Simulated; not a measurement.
Reaction (formal loss of a carbene): `CC1(F)CC1` → `FC1CC1` + `[CH2]` (triplet)

Computed with an electronic-structure code on PBE0-D4/def2-TZVP structures; ΔE is electronic, products minus reactants. CBS: MP2 limit from def2 TZ/QZ plus the TZ coupled-cluster correction, frozen cores. This one scheme is used for every species. Functionals use def2-TZVPP. HSE06 is defined as in plane-wave codes. Triplets are unrestricted, without spin–orbit coupling.

`CC1(F)CC1`:

Cartesian coordinates in Å:
```
C -0.748 0.709 1.061
C 0.370 0.162 0.238
F 1.594 0.517 0.755
C 0.311 0.078 -1.244
C 0.319 -1.178 -0.399
H -0.702 1.800 1.093
H -1.709 0.417 0.635
H -0.693 0.327 2.083
H -0.606 0.370 -1.741
H 1.222 0.311 -1.780
H -0.592 -1.757 -0.311
H 1.235 -1.755 -0.390
```

`FC1CC1`:

Cartesian coordinates in Å:
```
F 1.883 -0.317 -0.126
C 0.675 0.264 -0.388
C -0.280 0.396 0.736
C -0.524 -0.608 -0.367
H 0.768 1.052 -1.126
H 0.042 0.001 1.691
H -0.897 1.285 0.791
H -0.357 -1.649 -0.123
H -1.311 -0.424 -1.088
```

`[CH2]` (triplet):

Z-matrix (Å, degrees):
```
C
H 1 1.079
H 1 1.079 2 134.9
```

```json
{"level": "revPBE-D4", "ΔE (kcal/mol)": "107.2", "difference from CCSD(T)/CBS": "-2.1"}
{"level": "B97M-V", "ΔE (kcal/mol)": "109.6", "difference from CCSD(T)/CBS": "0.3"}
{"level": "HSE06-D4", "ΔE (kcal/mol)": "108.4", "difference from CCSD(T)/CBS": "-0.9"}
{"level": "PBE-QIDH", "ΔE (kcal/mol)": "108.3", "difference from CCSD(T)/CBS": "-1.0"}
{"level": "r2SCANh", "ΔE (kcal/mol)": "103.1", "difference from CCSD(T)/CBS": "-6.2"}
{"level": "CAM-B3LYP", "ΔE (kcal/mol)": "107.0", "difference from CCSD(T)/CBS": "-2.3"}
{"level": "LC-ωPBE", "ΔE (kcal/mol)": "106.2", "difference from CCSD(T)/CBS": "-3.1"}
{"level": "HF/def2-SVP", "ΔE (kcal/mol)": "75.5", "difference from CCSD(T)/CBS": "-33.8"}
{"level": "HF/def2-QZVPP", "ΔE (kcal/mol)": "73.6", "difference from CCSD(T)/CBS": "-35.7"}
{"level": "MP2/def2-QZVPP", "ΔE (kcal/mol)": "111.4", "difference from CCSD(T)/CBS": "2.1"}
{"level": "CCSD(T)/CBS", "ΔE (kcal/mol)": "109.3", "difference from CCSD(T)/CBS": "0"}
```

Largest T1 diagnostic among the species: 0.011.

In def2-TZVPP, CCSD(T) changes the Hartree–Fock value by +33.0 kcal/mol (the triples alone add +2.8 kcal/mol) and MP2 changes it by +36.2 kcal/mol. At CCSD(T), def2-SVP lies −3.4 kcal/mol from the extrapolated value and def2-TZVPP −2.7 kcal/mol.

CCSD(T)/CBS has its own doubt, a few kJ/mol and more with outer-core shells, so smaller differences from it don't rank the levels.

Wall-clock times of runs on species here (3 to 12 atoms): LC-wPBE/def2-TZVPP single point (2 runs), 0.55 to 0.9 s each; PBE0-D4/def2-TZVPP single point (3 runs), 0.5 to 2.6 s each; CCSD(T)/def2-SVP single point (3 runs), 0.46 to 1.7 s each; PBE0-D4/def2-TZVP relaxation (3 runs), 2.4 to 18 s each; MP2/def2-QZVPP single point (2 runs), 9 to 21 s each; PBE0-D4/def2-TZVP vibrational analysis (3 runs), 1.9 to 63 s each. They ran on 2 to 4 threads of AMD EPYC 7R13 or AMD EPYC 9R45 (where recorded). Some hosts were shared, and the program was a development build.
